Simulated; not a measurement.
System: C3H9Si, charge 0, multiplicity 2. It need not be the lowest isomer of its formula. SMILES: C[Si](C)C
Structure (B3LYP-D3(BJ)/def2-TZVP minimum search):
```xyz
13

Si     0.0955    -0.0336     0.4187
C      1.6593    -0.3421    -0.5896
C     -1.2169    -1.3179    -0.0122
C     -0.5612     1.7019     0.0807
H      2.4368     0.3857    -0.3516
H      2.0623    -1.3393    -0.4047
H      1.4404    -0.2616    -1.6603
H     -0.8616    -2.3313     0.1823
H     -1.4762    -1.2512    -1.0748
H     -2.1300    -1.1637     0.5652
H     -0.8113     1.8111    -0.9805
H     -1.4635     1.9062     0.6597
H      0.1795     2.4637     0.3299
```
Charge 0, spin multiplicity 2.


Wanted: enthalpy of formation at 298 K (from the atomisation energy, B3LYP-D3(BJ)/def2-TZVP harmonic zero-point and thermal terms from the program, and the atoms' enthalpies of formation in the G2/97 table, which holds older values for B and Si; no spin-orbit terms, and no core term in the frozen-core levels), in kJ/mol. Correlated levels leave the core frozen unless marked. Open shells are spin-unrestricted. No spin-orbit coupling. Non-relativistic. The coupled-cluster limit lacks core correlation, which all-electron functionals hold. CBS marks a two-point X^-3 extrapolation of the correlation energy; Hartree-Fock from the larger set.

```csv
level,program,enthalpy of formation at 298 K (kJ/mol),minus last row
HF/def2-SVP,unnamed code,1100.3,1072.7
HF/cc-pV(T+d)Z,unnamed code,1125.2,1097.6
PBE-D4/def2-TZVPD,unnamed code + dftd4,-30.0,-57.6
B2GP-PLYP-D3(BJ)/def2-TZVPD,unnamed code + dftd3,78.1,50.5
MP2/def2-SVP,unnamed code,239.8,212.2
"MP2/CBS(cc-pV(T+d)Z,cc-pV(Q+d)Z)",unnamed code,2.4,-25.2
"CCSD/CBS(def2-TZVPPD,def2-QZVPPD)",unnamed code,81.1,53.5
CCSD(T)/6-31G*,unnamed code,466.8,439.2
"CCSD(T)/CBS(cc-pV(T+d)Z,cc-pV(Q+d)Z)",unnamed code,24.4,-3.2
"CCSD(T)/CBS(def2-TZVPPD,def2-QZVPPD)",unnamed code,27.6,0.0
```
